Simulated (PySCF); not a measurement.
Isomers of C3H5N. Computed with PySCF 2.14.0, PBE0-D3(BJ)/def2-SVP geometry optimisation, gas phase. Energies are electronic, without zero-point or thermal terms, for one conformer each. No frequencies were run at this level. Point groups hold within 0.08 Å.

Question: Rank from lowest to highest electronic energy at this level (kJ/mol).
A. `[NH2:1][CH:2]1[CH:3]=[CH:4]1` with H–N1–C2–C3 -94° and 24°
B. `[CH2:1]=[CH:2][N:3]=[CH2:4]` with C1–C2–N3–C4 180°
C. 1-azetine (`C1=NCC1`)
D. ethyl isocyanide (`[C-]#[N+]CC`)
E. `C[C@@H]1C=N1`
F. `[CH:1]#[C:2][CH2:3][NH2:4]` with C2–C3–N4–H 58° and -58° (propargylamine)

Answer: D (0.0), B (15.6), C (25.6), E (75.0), F (90.3), A (131.6).

As drawn, the highest has a three-membered ring and an N–H bond, which the lowest lacks. Neighbours about 10 kJ/mol apart or less (C=CN=C and C1=NCC1) can change places with a better method, another conformer or zero-point energy.

```json
{"SMILES": "[C-]#[N+]CC", "E (Eh)": "-171.70000", "E rel (kJ/mol)": "0.0", "dipole (D)": "3.95", "point group": "Cs", "A, B, C (MHz)": "28124, 5111, 4574"}
{"SMILES": "C=CN=C", "E (Eh)": "-171.69407", "E rel (kJ/mol)": "15.6", "dipole (D)": "1.40", "point group": "Cs", "A, B, C (MHz)": "48211, 4888, 4438"}
{"SMILES": "C1=NCC1", "E (Eh)": "-171.69024", "E rel (kJ/mol)": "25.6", "dipole (D)": "2.31", "point group": "Cs", "A, B, C (MHz)": "14098, 12843, 7352"}
{"SMILES": "C[C@@H]1C=N1", "E (Eh)": "-171.67145", "E rel (kJ/mol)": "75.0", "dipole (D)": "2.11", "point group": "C1", "A, B, C (MHz)": "22728, 6627, 6168"}
{"SMILES": "C#CCN", "E (Eh)": "-171.66560", "E rel (kJ/mol)": "90.3", "dipole (D)": "0.79", "point group": "Cs", "A, B, C (MHz)": "29945, 4592, 4171"}
{"SMILES": "NC1C=C1", "E (Eh)": "-171.64989", "E rel (kJ/mol)": "131.6", "dipole (D)": "1.42", "point group": "–", "A, B, C (MHz)": "21412, 6854, 6176"}
```

Q: As an exercise, what shares would exp(−E/RT) give at 2000 K from these electronic energies alone (no entropy, no degeneracies)?

A: RT = 16.629 kJ/mol: [C-]#[N+]CC 61.7 %, C=CN=C 24.2 %, C1=NCC1 13.2 %, C[C@@H]1C=N1 0.7 %, C#CCN 0.3 %, NC1C=C1 under 0.1 %.

Run times: 6 timed runs behind this (PBE0-D3(BJ)/def2-SVP geometry optimisation; inputs of 9 atoms) took 6.5 to 16 s of wall time each (median 9.1 s), on one thread of Arm Neoverse V1 (where recorded). Some hosts were shared with other jobs.
